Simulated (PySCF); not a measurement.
# Core binding energy against partial charge

Species: C₄H₅NO.
Cartesian coordinates in Å at the GFN2-xTB level; atoms count from 1:
```xyz
11
C4H5NO angstrom
C     -1.0052   -0.8802    0.0545
C      0.0059    0.2195   -0.1871
C     -0.5148    1.5518   -0.0269
N     -0.9342    2.6054    0.1160
C      1.4418    0.0123    0.0836
O      0.9421    0.0431   -1.2185
H     -0.5445   -1.8466   -0.1345
H     -1.3589   -0.8391    1.0827
H     -1.8544   -0.7611   -0.6153
H      2.0615    0.8545    0.3728
H      1.7662   -0.9569    0.4468
```

Binding energies: delta-SCF UKS SCAN, pcX-2 on the ionised atom, pcseg-1 elsewhere, spin-free X2C in PySCF. Charges: PBE0/pcSseg-1 ground-state density, for the ionised atom.

```csv
atom,environment,C 1s (eV),Mulliken (e),IAO (e),Hirshfeld (e),ESP (e)
C1,methyl carbon,291.64,-0.129,-0.429,-0.109,-0.567
C3,nitrile carbon,292.44,+0.183,+0.125,+0.082,+0.389
C5,sp3 carbon bound to oxygen,292.91,+0.107,-0.070,-0.001,-0.132
C2,sp3 carbon bound to oxygen,293.87,-0.226,+0.171,+0.088,+0.162
```

**Question.** Give the correlation coefficient and slope of binding energy on charge for each scheme.

**Answer.** IAO: r = 0.80, slope 2.7 eV per e; Hirshfeld: r = 0.76, slope 7.7 eV per e; ESP: r = 0.57, slope 1.3 eV per e; Mulliken: r = -0.28, slope -1.4 eV per e. IAO charges have the highest r, on only 4 points.

**Question.** The point-charge model writes a binding energy as kq + V + constant, with V the potential of the other atoms' charges at the site. What does it give with the Mulliken charges?

**Answer.** V = Σ 14.40 eV Å × q/r over all other atoms: +3.01 eV at C1, -4.33 eV at C3, -1.21 eV at C5, +0.96 eV at C2. Fitting binding energy − V to q gives k = 12.5 eV per e and leaves an rms residual of 2.06 eV, against 0.77 eV for the fit on q alone. The model has no term for differences in relaxation between sites.

Isolated species at its GFN2-xTB geometry, gas phase.

Cost: of two timed runs behind this (inputs of 11 atoms), the shorter took 8.1 s of wall time and the longer 33 s, on one thread of Intel Xeon 6975P-C or Intel Xeon Platinum 8375C. Of these: PBE0/pcSseg-1 NMR shielding, 8.1 s. The hosts were shared, so the times are rough.
